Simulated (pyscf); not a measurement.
Elimination: H₂C=C=C•–CH₃ (SMILES C=C=[C]C) -> [HC≡C–C=CH₂]• (SMILES C#C[C]=C) + H₂ (SMILES [H][H])

Gas phase, doublet surface, charge 0. Bonds broken: C1–H5, C4–H8. Bonds formed: H5–H8. PySCF, gas phase, ωB97X-D3(BJ)/def2-SVP geometries.

Transition state (Å):

```xyz
9

C      0.5398     0.3355     0.3613
C     -0.6524    -0.1418     0.8325
C     -1.8503    -0.1158     0.3175
C     -2.3207    -0.0670    -0.8776
H     -0.0263     0.2347    -1.2002
H      0.7187     1.4213     0.3373
H      1.4507    -0.2771     0.3984
H     -0.8862     0.1221    -1.5547
H     -3.1466     0.0244    -1.5727
```

One imaginary mode, 1204i cm⁻¹; descent along it reached the two sides named.

| bond | change | reactant side (Å) | saddle | product side |
|---|---|---|---|---|
| C1–H5 | breaks | 1.101 | 1.664 | 4.3 |
| C4–H8 | breaks | 1.094 | 1.597 | 3.3 |
| H5–H8 | forms | 5.0 | 0.937 | 0.761 |

Electronic energies relative to the reactant's lowest minimum found (eV):

```json
[
 {"level": "ωB97X-D3(BJ)/def2-TZVP", "barrier": "4.23", "reaction energy": "+2.40", "reverse barrier": "1.83"},
 {"level": "PBE/def2-TZVP", "barrier": "3.64", "reaction energy": "+2.13", "reverse barrier": "1.51"},
 {"level": "r²SCAN/def2-TZVP", "barrier": "3.80", "reaction energy": "+2.20", "reverse barrier": "1.60"},
 {"level": "B3LYP-D3(BJ)/def2-TZVP", "barrier": "3.90", "reaction energy": "+2.15", "reverse barrier": "1.75"},
 {"level": "PBE0-D3(BJ)/def2-TZVP", "barrier": "4.01", "reaction energy": "+2.39", "reverse barrier": "1.62"},
 {"level": "M06-2X/def2-TZVP", "barrier": "4.20", "reaction energy": "+2.26", "reverse barrier": "1.93"},
 {"level": "ωB97M-D3(BJ)/def2-TZVP", "barrier": "4.11", "reaction energy": "+2.31", "reverse barrier": "1.80"},
 {"level": "HF/def2-TZVP", "barrier": "4.73", "reaction energy": "+2.14", "reverse barrier": "2.59"}
]
```

The HF barrier is to be read with care: at this saddle unrestricted HF is heavily spin-contaminated (⟨S²⟩ about 1.77 in 6-31G*, against 0.75 for a pure doublet).

With ωB97M-D3(BJ)/def2-TZVP energies and thermal terms (ideal gas, 1 atm, RRHO with modes under 100 cm⁻¹ raised to 100, one conformer, R ln 2 for chiral ones without a real mode under 150 cm⁻¹, which counts the reactant in although it keeps a soft imaginary mode of 10i cm⁻¹), in eV:

```
T (K)   ΔH‡   ΔG‡     ΔH     ΔG
-----  ----  ----  -----  -----
298    3.85  3.89  +2.00  +1.68
600    3.84  3.95  +2.05  +1.33
900    3.85  4.00  +2.07  +0.96
1200   3.85  4.05  +2.07  +0.58
```

The same reactants have a lower exit, to H₂C=C=C=CH₂ + H• (no saddle counted: cutting one bond, which may have a small barrier of its own, costs +2.65 eV at ωB97M-D3(BJ)/def2-TZVP, against +4.11 eV here). One saddle was located; it need not be the lowest between these sides.
